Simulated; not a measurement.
Species: C$_{4}$H$_{6}$, SMILES `[CH2]C([CH2])=C` (charge 0, multiplicity 3).

**Question.** Give a relaxed geometry from the program with B3LYP-D3(BJ)/def2-TZVP.

**Answer.** One answer among several that fit: the end point of this relaxation (other conformers can exist; outside a Z-matrix the atoms follow the SMILES, hydrogens last).
Cartesian coordinates (Å) in one orientation:
```xyz
10

C      1.305     0.265     0.462
C      0.000     0.000     0.000
C     -0.494    -1.320     0.003
C     -0.811     1.055    -0.465
H      1.701     1.270     0.466
H      1.941    -0.532     0.822
H      0.113    -2.141     0.356
H     -1.493    -1.541    -0.347
H     -0.448     2.073    -0.474
H     -1.814     0.871    -0.822
```
